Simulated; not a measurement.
**BSiH (singlet): the correlation ladder at scale of all distances = 1.308, 6-31G**

The task here is to estimate one member of a computed series from the others.

Computed with an electronic-structure code, Gaussian basis. Level: 6-31G, core rule «outside noble gas», up to 6 orbitals frozen.

To be run: UHF; CCSD(T) on RHF; CCSD(T) on UHF; BCCD(T) on RHF; CISD; CCSDT(Q) on RHF; CCSDT(Q) on UHF; CISDTQ; CCSDTQ on RHF; CCSDTQ on UHF; CASSCF and MRCISD+Q, 2 electrons in 2 orbitals; CASSCF and NEVPT2, 2 electrons in 2 orbitals; CASSCF and MRCISD+Q, 8 electrons in 9 orbitals; CASSCF and NEVPT2, 8 electrons in 9 orbitals; Full CI.

21 further runs of the same task are left out: 1 for a mislabelled method, 1 for a known fault of the program, 18 that didn't finish, 1 set aside as unsound or not needed.

### What is computed

The geometry derives from a PBE0/def2-TZVP stationary point (not a proven minimum). All distances are scaled together.

3 atoms, charge 0, spin multiplicity 1.

Atoms are counted from 1 here; the program's logs count them from 0.

No contacts short enough for the rule that draws bonds.

Set-up of the first run:

The input, in.yaml:

```yaml
crystal:
  periodic: [false, false, false]
  atoms:
    - {symbol: Si, position_ang: [0.000000, 0.000000, 0.227893]}
    - {symbol: B, position_ang: [0.000000, 0.000000, -2.438538]}
    - {symbol: H, position_ang: [0.000000, 0.000000, 2.210645]}
basis:
  gaussian: {orbitals: 6-31G}
magnetization: {spin_polarized: true, initial_magnetization: 0}
hamiltonian: {xc: hf}
output: {orbitals: {seedname: orbitals}}
```

Launch:

```
$ dft run in.yaml --threads 1 --pin off --events-out ev --progress --plain --max-ram 2393MiB
```

Steps of the session up to this table: UHF; CCSD(T) on RHF; CCSD(T) on UHF; BCCD(T) on RHF; CISD; CCSDT(Q) on RHF; CCSDT(Q) on UHF; CISDTQ; CCSDTQ on RHF; CCSDTQ on UHF; CASSCF and MRCISD+Q, 2 electrons in 2 orbitals; CASSCF and NEVPT2, 2 electrons in 2 orbitals; CASSCF and MRCISD+Q, 8 electrons in 9 orbitals; CASSCF and NEVPT2, 8 electrons in 9 orbitals; Full CI.

One table of the session follows, with a row left open; its other results are not shown here.

```
          method  from FCI (kcal/mol)
             RHF              +104.97
            RMP2               +38.37
            CISD               +20.38
           RCCSD                +9.43
        RCCSD(T)                +1.86
         BCCD(T)                +3.19
          RCCSDT                +2.05
          CISDTQ                +2.45
       RCCSDT(Q)                +0.67
         RCCSDTQ                +0.19
  CASSCF valence               +18.33
  NEVPT2 valence                +5.50
  MRCISD valence                +0.51
MRCISD+Q valence                    ?
             FCI                    0
```

Q: Estimate the row for MRCISD+Q valence from the others.

As computed: from FCI (kcal/mol): +0.07. In the column «from FCI (kcal/mol)» it lies between FCI (0) and RCCSDTQ (+0.19).

Left out of the table: CASSCF pair, NEVPT2 pair, MRCISD pair, MRCISD+Q pair (the active space lost an orbital or holds another state than full CI finds).

Limits of these values: The report flags that the cluster equations may have other roots. Left out of the table: UHF, UMP2, UCCSD, UCCSD(T), UCCSDT, UCCSDT(Q), UCCSDTQ (another determinant or state than the rows shown). The program flags RCCSD(T), BCCD(T), RCCSDT(Q), RCCSDTQ as in doubt, so those rows may rest on another solution; read them beside their warnings. Warnings in the runs' records: large orbital response.

Timing: 15 timed runs behind this (inputs of 3 atoms) took 0.42 to 73 s of wall time each (median 2.4 s), on one thread of Arm Neoverse V1. For example: BCCD(T)/6-31G, 1.2 s; CCSD(T)/6-31G (2 runs), 1.2 to 5.5 s each; CCSDT(Q)/6-31G (2 runs), 1.9 to 9 s each; CCSDTQ/6-31G (2 runs), 12 to 73 s each. The times give a sense of scale, and aren't a controlled comparison. The hosts were shared with other jobs. The program was a development build.
